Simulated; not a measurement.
## What a trial cell of Sc3Co relaxes into

Theory: DFT PBE, scalar-relativistic, plane waves, PAW. Cutoff 420 eV, Γ-centred k mesh, Gaussian smearing, collinear spin, first started from parallel moments.

A relaxed cell is given with its space group left out.

```
Sc Co
1.0
     5.38388    0.00000    0.00000
     0.00000    5.38388    0.00000
     0.00000    0.00000    5.38388
Sc Co
6 2
Direct
  0.00000 0.50000 0.25000
  0.00000 0.50000 0.75000
  0.25000 0.00000 0.50000
  0.75000 0.00000 0.50000
  0.50000 0.75000 0.00000
  0.50000 0.25000 0.00000
  0.00000 0.00000 0.00000
  0.50000 0.50000 0.50000
```

Energies over the elements count from the elements' standard structures at the same level, with no empirical corrections.

Q: What space group does it have?

A: Pm-3n (No. 223). Conventional cell: a = 5.384 Å. Sc is coordinated by 2 Sc at 2.69 Å, 4 Co at 3.01 Å and 8 Sc at 3.30 Å; around Co lie 12 Sc at 3.01 Å.

Q: How far does it lie from the elements in energy?

A: 0.15 eV/atom.

Q: Is it a metal?

A: Yes, bands cross the Fermi level on the 8×8×8 mesh.

Q: What net moment does it keep?

A: 0.23 μB per atom, with site moments up to 0.51 μB.

The final run used a 8×8×8 mesh on its 8-atom cell and 0.10 eV smearing. For metals, differences of a few meV/atom aren't resolved. The cell came from a trial start, so Sc3Co may not exist in this structure.

Cost: 3 runs of about 7.6 core-minutes in all, on Arm Neoverse V1 (shared hosts).